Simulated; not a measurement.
Program: an electronic-structure code. Geometries: PBE0-D4/def2-TZVP. ΔE: electronic, gas phase. CCSD(T)/CBS is the MP2 limit (def2-TZVPP, def2-QZVPP) plus CCSD(T) − MP2 in def2-TZVPP, frozen cores. This one scheme is used for every species, atoms too. No spin–orbit coupling; open shells (•) take unrestricted orbitals. Spin–orbit coupling would lower the free atoms: a little for C, O. One conformer a species, not always the lowest.

Consider the atomization: `COCCO` → 3 C• + 8 H• + 2 O•.

`COCCO`:

Cartesian coordinates in Å:
```
C 1.153 0.630 -1.455
O 0.202 -0.158 -0.793
C 0.198 0.043 0.600
C -0.948 -0.756 1.166
O -2.184 -0.334 0.644
H 1.076 0.415 -2.521
H 2.172 0.396 -1.118
H 0.971 1.701 -1.291
H 0.059 1.111 0.827
H 1.151 -0.283 1.043
H -0.989 -0.621 2.249
H -0.776 -1.823 0.963
H -2.085 -0.319 -0.313
```

| species | CCSD(T)/def2-TZVPP energy (Eh) |
| --- | --- |
| `COCCO` | -269.15323 |
| C• | -37.78103 |
| H• | -0.49981 |
| O• | -74.97674 |

Task: Work out ΔE.

Result: ΔE = 8 × (-0.49981) + 3 × (-37.78103) + 2 × (-74.97674) − (-269.15323) = 1.85818 Eh = +50.56 eV. CCSD(T)/CBS gives +51.84 eV.

Largest T1 diagnostic among the species: 0.010.

In def2-TZVPP, CCSD(T) changes the Hartree–Fock value by +13.34 eV (the triples alone add +0.73 eV) and MP2 changes it by +14.13 eV; breaking electron pairs costs correlation energy, which Hartree–Fock lacks. The D4 term adds +0.32 eV with B3LYP and +0.17 eV with PBE0; it sums over pairs of atoms, weighted by their polarisabilities, and B3LYP, whose exchange is more repulsive, gets the larger term.

B3LYP here is the variant with VWN-RPA as its local correlation; programs differ in this.

For atomizations the MP2-based limit and the directly extrapolated one differ by several kJ/mol either way, and by 10 to 25 for some Ge, Se and Sn compounds, so smaller differences from it don't rank the levels.

Wall times of runs on species here (13 atoms): PBE0-D4/def2-TZVPP single point, 4.1 s on 2 threads; CCSD(T)/def2-TZVPP single point, 14 s on one NVIDIA H100 GPU, with 2 threads; PBE0-D4/def2-TZVP relaxation, 16 s on one NVIDIA H100 GPU, with 2 threads; MP2/def2-QZVPP single point, 17 s on one NVIDIA H100 GPU, with 2 threads. The processor was AMD EPYC 7R13. The hosts and some GPUs were shared with other jobs. The program was a development build.
